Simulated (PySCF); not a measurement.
Isomers of C6H12, mass 84.094 u with the commonest isotopes. Theory: PySCF 2.14.0, PBE0-D3(BJ)/def2-TZVP geometry optimisation, gas phase. One conformer each, none proved a minimum here; rigid rotors.

Problem. Order these by rotational constant C, largest first.
A. `[CH3:1][CH:2]1[CH2:3][CH2:4][CH2:5][CH2:6]1` with C1–C2–C3–C4 135°, C2–C3–C4–C5 16°, C3–C4–C5–C6 -36°, C4–C5–C6–C2 42° (methylcyclopentane)
B. `[CH2:1]=[CH:2][CH2:3][CH2:4][CH2:5][CH3:6]` with C1–C2–C3–C4 -119°, C2–C3–C4–C5 -178°, C3–C4–C5–C6 180° (1-hexene)
C. `[CH2:1]=[CH:2][CH2:3][CH:4]([CH3:5])[CH3:6]` with C1–C2–C3–C4 -120°, C2–C3–C4–C5 63°
D. `[CH3:1][CH2:2]/[CH:3]=[CH:4]/[CH2:5][CH3:6]` with C1–C2–C3–C4 -119°, C3–C4–C5–C6 -119°
E. `[CH2:1]1[CH2:2][CH2:3][CH2:4][CH2:5][CH2:6]1` with C6–C1–C2–C3 -55°, C1–C2–C3–C4 55°, C2–C3–C4–C5 -55°, C3–C4–C5–C6 55° (cyclohexane)

Solution. E (2490 MHz), A (2285 MHz), C (1714 MHz), D (1296 MHz), B (1237 MHz).

Problem. Order these by rotational constant A, smallest first.
A. `[CH3:1][CH2:2]/[CH:3]=[CH:4]/[CH2:5][CH3:6]` with C1–C2–C3–C4 -119°, C3–C4–C5–C6 -119°
B. `[CH2:1]=[CH:2][CH2:3][CH2:4][CH2:5][CH3:6]` with C1–C2–C3–C4 -119°, C2–C3–C4–C5 -178°, C3–C4–C5–C6 180°
C. `[CH3:1][CH:2]1[CH2:3][CH2:4][CH2:5][CH2:6]1` with C1–C2–C3–C4 135°, C2–C3–C4–C5 16°, C3–C4–C5–C6 -36°, C4–C5–C6–C2 42° (methylcyclopentane)
D. `[CH2:1]=[CH:2][CH2:3][CH:4]([CH3:5])[CH3:6]` with C1–C2–C3–C4 -120°, C2–C3–C4–C5 63° (4-methyl-1-pentene)
E. `[CH2:1]1[CH2:2][CH2:3][CH2:4][CH2:5][CH2:6]1` with C6–C1–C2–C3 -55°, C1–C2–C3–C4 55°, C2–C3–C4–C5 -55°, C3–C4–C5–C6 55°

Solution. E (4358 MHz), C (6137 MHz), D (6872 MHz), A (9427 MHz), B (13637 MHz).

Problem. Order these by rotational constant B, largest first.
A. `[CH3:1][CH2:2]/[CH:3]=[CH:4]/[CH2:5][CH3:6]` with C1–C2–C3–C4 -119°, C3–C4–C5–C6 -119°
B. `[CH2:1]=[CH:2][CH2:3][CH:4]([CH3:5])[CH3:6]` with C1–C2–C3–C4 -120°, C2–C3–C4–C5 63°
C. `[CH3:1][CH:2]1[CH2:3][CH2:4][CH2:5][CH2:6]1` with C1–C2–C3–C4 135°, C2–C3–C4–C5 16°, C3–C4–C5–C6 -36°, C4–C5–C6–C2 42°
D. `[CH2:1]1[CH2:2][CH2:3][CH2:4][CH2:5][CH2:6]1` with C6–C1–C2–C3 -55°, C1–C2–C3–C4 55°, C2–C3–C4–C5 -55°, C3–C4–C5–C6 55°
E. `[CH2:1]=[CH:2][CH2:3][CH2:4][CH2:5][CH3:6]` with C1–C2–C3–C4 -119°, C2–C3–C4–C5 -178°, C3–C4–C5–C6 180° (1-hexene)

Solution. D (4355 MHz), C (3009 MHz), B (1993 MHz), A (1372 MHz), E (1260 MHz).

```tsv
SMILES	point group	Ia (u·Å²)	Ib (u·Å²)	Ic (u·Å²)	κ	μa (D)	μb (D)	μc (D)
C1CCCCC1	D3d	115.96	116.04	202.96	1.00	0.00	0.00	0.00
C=CCC(C)C	C1	73.54	253.57	294.92	-0.89	0.35	0.10	0.17
CC1CCCC1	C1	82.35	167.93	221.18	-0.62	0.04	0.03	0.10
CC/C=C/CC	C2	53.61	368.36	389.93	-0.98	0.00	0.01	0.00
C=CCCCC	C1	37.06	400.98	408.42	-1.00	0.44	0.11	0.10
```

Timing: 5 timed runs behind this (PBE0-D3(BJ)/def2-TZVP geometry optimisation; inputs of 18 atoms) needed 2.3 to 8 min of wall time each (median 5.7 min), on 2 threads of various AMD EPYC and Intel Xeon processors. The hosts were shared with other jobs, which can slow a run.
